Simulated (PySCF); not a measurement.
Molecule: `c1cnncn1`, C3H3N3.

Numbering as in the mapped SMILES `[cH:1]1[cH:2][n:3][n:4][cH:5][n:6]1`; H(Xn) means a hydrogen on atom n.

Geometry PBE0-D3(BJ)/def2-SVP throughout; GIAO in PySCF 2.14.0 with density-fitted response routines, gas phase, one conformer, non-relativistic; equivalent atoms averaged; basis pcSseg-2.

For orientation, OPBE gives these shifts δ (against TMS, NH3 at the same level): C5 161.6, C1 149.0, C2 155.0, N3 473.0, N4 430.4, N6 312.1, H(C5) 9.98, H(C2) 9.47, H(C1) 8.41 ppm.

A run gave: C5 156.9, C1 145.0, C2 149.3, N3 454.3, N4 413.4, N6 309.3, H(C5) 9.56, H(C2) 9.00, H(C1) 8.20 ppm (shifts δ (against TMS, NH3 at the same level)).

Problem. Which functional was used in that run?
A. KT2
B. BP86
C. BHandHLYP
D. B97-D

Solution. A. N3 tells them apart best: KT2 gives 454.3, B97-D gives 478.8, BHandHLYP gives 516.4, BP86 gives 492.8 ppm.

Cost: 5 timed runs behind this (inputs of 9 atoms) took 22 to 38 s of wall time each (median 36 s), on one thread of Arm Neoverse V1 (where recorded). Some hosts were shared with other jobs, which can slow a run.
